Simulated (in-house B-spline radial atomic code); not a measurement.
Removing the outer electron from species of like outer shells: Be to Ra

All numbers come from a B-spline radial code for spherical atoms, all electrons, at the radial basis limit: mean fields, RPA and GW scalar-relativistic (one-electron X2C; non-relativistic for the lightest neutral atoms and singly charged ions), without spin-orbit coupling, Breit or QED terms, open shells spin-polarised at highest spin; Brueckner, CI + MBPT and self-energy runs four-component with Breit and QED terms. References are NIST's ionisation energies.

Columns: (a) LDA VWN5, difference of total energies; (b) G0W0 on PBE; (c) exact exchange + RPA on PBE; (d) r2SCAN, difference of total energies; (e) CI + MBPT for the two outer electrons. Each gives computed minus reference, in eV; a star marks a semi-empirical reference. Species are left out where the tabulated value is theory, is uncertain by more than 0.12 eV, or (13 ions, such as In⁴⁺, Te⁴⁺ and Bi⁴⁺) lies off its series for all methods alike, which flatters the means a little.

```csv
species,configuration,reference (eV),(a),(b),(c),(d),(e)
Be,[He] 2s2,9.32,-0.30,-0.37,+0.29,-0.53,0.00
Mg,[Ne] 3s2,7.65,+0.09,-0.12,+0.39,-0.27,-0.01
Ca,[Ar] 4s2,6.11,+0.12,+0.00,+0.41,-0.28,+0.01
Sr,[Kr] 5s2,5.69,+0.17,+0.04,+0.43,-0.27,+0.01
Ba,[Xe] 6s2,5.21,+0.16,+0.06,+0.40,-0.29,+0.02
Ra,[Rn] 7s2,5.28,+0.19,+0.06,+0.40,-0.29,+0.03
```

(1) How do the methods rank over these species?

Results:

(1) Mean absolute differences: CI + MBPT for the two outer electrons 0.01 eV; G0W0 on PBE 0.11 eV; LDA VWN5, difference of total energies 0.17 eV; r2SCAN, difference of total energies 0.32 eV; exact exchange + RPA on PBE 0.39 eV. One-signed throughout: exact exchange + RPA on PBE (too high), r2SCAN, difference of total energies (too low).

Cost: 53 timed runs behind this took 0.8 s to 4 min of wall time each (median 13 s), on one thread (processor not recorded).
